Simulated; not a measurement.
Coupled-cluster diagnostics for C₆H₁₁ (the lowest doublet isomer of a short search).

Geometry of the doublet (PBE0-D4/def2-SVP):

```
atom    x (Å)    y (Å)    z (Å)
  C1  -0.2643  -1.2290  -0.5492
  C2  -1.0679  -0.7247   0.6449
  C3   1.1683   0.8515  -0.5039
  C4   0.2520   1.4032   0.5325
  C5   1.1584  -0.6798  -0.5268
  C6  -1.1029   0.8057   0.6915
  H7   2.1924   1.2339  -0.3642
  H8  -2.0940  -1.1260   0.6204
  H9  -0.2485  -2.3311  -0.5614
 H10  -1.7632   1.1618  -0.1313
 H11   1.6728  -1.0566   0.3749
 H12   0.4596   2.3861   0.9648
 H13   0.8525   1.2145  -1.5080
 H14   1.7313  -1.0488  -1.3929
 H15  -0.7633  -0.9160  -1.4854
 H16  -0.6040  -1.1025   1.5732
 H17  -1.5792   1.1578   1.6209
```

Correlated methods freeze 6 core orbitals. The structure comes from a short search, and lower isomers may exist.

Question: Estimate the CCSD(T) correlation energy, the shares of MP2 and (T), T1 and the reference's ⟨S²⟩ for: charge 0, doublet, own geometry in def2-SVP; and the rough time on 4 threads of Arm Neoverse V1 on a shared host.

Answer: 
```csv
state,basis,correlation (eV),MP2 share (%),(T) share (%),T1,⟨S²⟩ (pure),wall time
"charge 0, doublet, own geometry",def2-SVP,-25.201,88.8,3.0,0.009,0.76 (0.75),1.7 min
```
Customary marks for T1 are 0.02 (closed shells), 0.045 (open shells) and about 0.05 (3d metals). T1 stays under 0.02 throughout.
